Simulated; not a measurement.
Species: C$_{2}$H$_{6}$BO (charge 0, doublet). It need not be the lowest isomer of its formula. SMILES: OB(C)[CH2]
Structure (B3LYP-D3(BJ)/def2-TZVP minimum search):
```xyz
10

B      0.0176     0.0472    -0.0069
C      1.5352    -0.2345    -0.0135
C     -1.0479    -1.0933     0.1788
O     -0.4483     1.3287    -0.1666
H      1.9466    -1.2306     0.1092
H      2.2888     0.5391    -0.1404
H     -2.0722    -0.7198     0.1584
H     -0.9440    -1.8534    -0.6026
H     -0.8931    -1.6194     1.1266
H      0.2482     1.9848    -0.2759
```
Charge 0, spin multiplicity 2.


Wanted: enthalpy of formation at 298 K (from the atomisation energy, B3LYP-D3(BJ)/def2-TZVP harmonic zero-point and thermal terms from the program, and the atoms' enthalpies of formation in the G2/97 table, which holds older values for B and Si; no spin-orbit terms, and no core term in the frozen-core levels), in kcal/mol. Valence correlation only, unless marked. Open shells are spin-unrestricted. No spin-orbit coupling. Non-relativistic. The coupled-cluster limit lacks core correlation, which all-electron functionals hold. CBS marks a two-point X^-3 extrapolation of the correlation energy; Hartree-Fock from the larger set. [CCSD(T)-MP2]/basis is that difference in the basis named.

| level | program | enthalpy of formation at 298 K (kcal/mol) |
|---|---|---|
| HF/aug-cc-pVTZ | unnamed code | 169.0 |

### Question
What does RI-MP2/CBS(cc-pVTZ,cc-pVQZ)+[CCSD(T)-MP2]/cc-pVTZ give?

### Answer
-51.5 kcal/mol, so HF/aug-cc-pVTZ differs from it by 220.5 kcal/mol.
